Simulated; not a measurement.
Input:

Input:
```yaml
crystal:
  periodic: [false, false, false]
  atoms:
    - {symbol: Si, position_ang: [-0.00000000, -0.00000000, -0.55023073]}
    - {symbol: O, position_ang: [0.00000000, 0.00000000, 0.96290378]}
basis:
  gaussian:
    orbitals: 6-31G
magnetization: {spin_polarized: false}
correlation: {method: ccsd_t, electrons: outside_noble_gas}
```

Problem. Predict the final energy.

Solution. -363.90245 Eh (CCSD(T)/6-31G). The basis has 22 functions.
